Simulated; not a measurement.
Input:
A basis named .json is the Basis Set Exchange file of that set.

Input:
```yaml
crystal:
  periodic: [false, false, false]
  atoms:
    - {symbol: C, position_ang: [0.10850459, 0.05504033, -0.05250686]}
    - {symbol: O, position_ang: [0.22328157, 1.21371744, -0.51862629]}
    - {symbol: O, position_ang: [-1.20140996, -0.25340913, 0.44854802]}
    - {symbol: H, position_ang: [-1.65579332, 0.58035355, 0.27135946]}
    - {symbol: C, position_ang: [1.01286197, -0.97365632, 0.06482395]}
    - {symbol: H, position_ang: [0.72779788, -1.92009361, 0.50193316]}
    - {symbol: H, position_ang: [2.02482319, -0.83103053, -0.28656900]}
basis:
  gaussian:
    orbitals: aug-cc-pVQZ
    fitting: {mean_field: def2-universal-jkfit, correlation: aug-cc-pVQZ-RIFIT.json}
total_charge: -1
magnetization: {spin_polarized: false}
correlation: {method: mp2, electrons: outside_noble_gas}
```

Problem. Which total energy does the run end on?

Solution. -228.18837 Eh (RI-MP2/aug-cc-pVQZ). The basis has 458 functions. The run takes very roughly 22 core-seconds.

It need not be the lowest isomer of its formula. Whether it binds its extra electron was not tested at this geometry.
